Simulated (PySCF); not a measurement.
Lewis adducts of Ga(CH3)3. All species are isolated molecules in the gas phase. One relaxed conformer stands for each flexible species; it need not be the lowest. Strings in code marks are SMILES.

Method: B3LYP-D3(BJ)/def2-TZVP // PBE0-D3(BJ)/def2-SVP (PySCF). All candidates: neutral, multiplicity 1. B3LYP has the VWN-RPA correlation part, as in Gaussian. Delta-SCF ions had no search for a lower state. Excitations are Tamm–Dancoff values on a coarser integration grid. The basis has no diffuse functions, so Rydberg states are missing or too high.

```
Quantity                                 Result
--------------------------------------  -------
T1 excitation (TDA)                     4.88 eV
vertical ionisation energy (Delta-SCF)  8.62 eV
dipole moment                            1.51 D
```

### Question
Identify which member has these values.
(A) [Ga(CH3)3(N(CH3)3)]
(B) `CSC`
(C) `CN(C)C`
(D) `CC#N`

### Answer
B, `CSC`. The others give [Ga(CH3)3(N(CH3)3)]: 5.95 eV, 8.51 eV, 4.11 D; `CC#N`: 6.34 eV, 12.19 eV, 4.01 D; `CN(C)C`: 5.55 eV, 8.28 eV, 0.38 D
